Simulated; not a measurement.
Born–Oppenheimer molecular dynamics of ClH$_{4}$NSi (7 atoms, charge 0, multiplicity 1). It starts from a relaxed structure.

These are results of RKS PBE/def2-SVP, not measurements.

* ensemble: NVE (velocity Verlet)
* time step: 0.5 fs
* steps asked: 250
* starting velocities drawn for: 500 K
* seed: 423181

First frame:

```xyz
7
Properties=species:S:1:pos:R:3
Si 0.050 0.000 -0.029
Cl 0.022 -0.001 2.076
N 1.616 0.000 -0.764
H 2.198 -0.839 -0.689
H 2.198 0.839 -0.688
H -0.655 1.249 -0.459
H -0.656 -1.248 -0.461
```

Problem. What does the run give?

Solution. All steps were run.

| Item | Value |
| --- | --- |
| steps done | 250 |
| time covered | 125 fs |
| mean temperature over the second half | 256 K |
| spread of the potential energy over the second half | 6.1 meV per atom |
| mean potential energy of the second half above the start | 22.7 meV per atom |

The conserved energy stayed within 0.27 meV per atom of its start (net change 0.071 meV per atom), so the integration is sound. Over the second half the temperature averaged 0.51 of the 500 K drawn at the start: a run that starts near a minimum puts about half its kinetic energy into the potential. A run of 0.12 ps of so small a system gives no equilibrium averages.

Problem. What happens to the structure?

Solution. The same pairs are bonded in the first frame and the last. Pairs count as bonded within 1.25 times the sum of covalent radii (0.12 Å more for H–H). Another seed would give other details.

Problem. How do temperature and energy run in time?

Solution. 
```csv
time (fs),T (K),potential energy less start (eV),conserved less start (meV/atom)
0,500,0.000,0.00
11.5,175,0.212,0.21
23,277,0.145,0.06
34.5,319,0.118,0.14
46,161,0.220,0.17
57.5,323,0.114,0.04
69,291,0.136,0.19
80.5,215,0.185,0.07
92,287,0.139,0.16
103.5,168,0.216,0.18
115,278,0.144,0.03
```

The run took 6.5 min on 1 thread of Arm Neoverse V1, with other jobs on the host, peak memory 0.12 GiB.
